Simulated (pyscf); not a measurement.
HP=PH + SiH₄ → H₂P–PH₂ + SiH₂ [singlet] (concerted two-bond exchange; singlet surface; H–Si, H–Si broken, H–P, H–P formed). Single points on ωB97X-D3(BJ)/def2-SVP structures (PySCF, gas phase). MP2 and CC: frozen core, UHF for open shells. ΔMP2 is the change of the MP2 total energy from the triple- to the quadruple-zeta basis. Energies in kcal/mol from the separated reactants.

| level | barrier | reaction energy |
|---|---|---|
| PBE/def2-TZVP | 26.5 | +34.0 |
| B3LYP-D3(BJ)/def2-TZVP | 33.7 | +33.3 |
| PBE0-D3(BJ)/def2-TZVP | … | +32.9 |
| M06-2X/def2-TZVP | 37.6 | +32.4 |
| CCSD/def2-TZVPP | 44.8 | +32.1 |
| CCSD(T)/def2-TZVPP | 40.4 | +34.2 |
| CCSD(T)/def2-TZVPP + ΔMP2(QZVPP) | … | … |

### Question
Complete the blanks.

### Answer

- PBE0-D3(BJ)/def2-TZVP, barrier: 29.4
- CCSD(T)/def2-TZVPP + ΔMP2(QZVPP), barrier: 40.1
- CCSD(T)/def2-TZVPP + ΔMP2(QZVPP), reaction energy: +35.1

Of the functionals in the table, M06-2X is closest to CCSD(T)/def2-TZVPP + ΔMP2(QZVPP) in the barrier (2.4 kcal/mol apart) and PBE least close (13.6 kcal/mol); that level has limits of its own. On the product side the descent ends in an adduct with a H–Si contact, 11.5 kcal/mol under the separated species and 16.9 kcal/mol under the saddle at ωB97X-D3(BJ)/def2-TZVP. At PBE, PBE0-D3(BJ) the saddle lies under the separated products, which points to a path from their complex (located at ωB97X-D3(BJ) alone), and parting the products costs more than the saddle. What is counted as broken (H–Si) persists as a longer contact in the product adduct; parting that adduct is a step of its own. At ωB97X-D3(BJ)/def2-TZVP the barrier from the zero used here is 38.1 kcal/mol. The same reactants have a lower exit, to H₃Si–PH–PH₂ (barrier +28.6 kcal/mol at ωB97M-D3(BJ)/def2-TZVP, against +39.1 kcal/mol here). This is the saddle that the search found; another between the same sides may lie lower. The CCSD(T) − MP2 part came from the unnamed code, without density fitting, on the same reference.
